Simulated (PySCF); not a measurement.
Donors bound to In(H)3. Gas-phase values, no solvent. One relaxed conformer stands for each flexible species; it need not be the lowest. Strings in code marks are SMILES.

The HOMO–LUMO gap from two functionals at the same geometries (PBE0-D4/def2-SVP), both in PySCF: PBE-D3(BJ)/def2-TZVP and B3LYP-D3(BJ)/def2-TZVP. B3LYP has the VWN-RPA correlation part, as in Gaussian. 

| species | PBE-D3(BJ)/def2-TZVP (eV) |
|---|---|
| adduct with NH3 ([In(H)3(NH3)]) | 4.81 |
| free base NH3 (`N`) | 6.26 |
| adduct with H2O ([In(H)3(H2O)]) | 4.64 |
| free base H2O | 6.92 |
| adduct with O(CH3)2 | 5.06 |
| free base CH3CN (`CC#N`) | 7.80 |

Problem. What does B3LYP-D3(BJ)/def2-TZVP give for each?

Solution. 
- adduct with NH3 ([In(H)3(NH3)]): 6.24
- free base NH3 (`N`): 8.03
- adduct with H2O ([In(H)3(H2O)]): 6.10
- free base H2O: 8.99
- adduct with O(CH3)2: 6.58
- free base CH3CN (`CC#N`): 9.63
Over these rows, drawn at random from the members with no instability flagged (it was tested for open shells, ions and some series alone), PBE minus B3LYP-D3(BJ): mean -1.68 eV, from -2.06 eV to -1.43 eV.
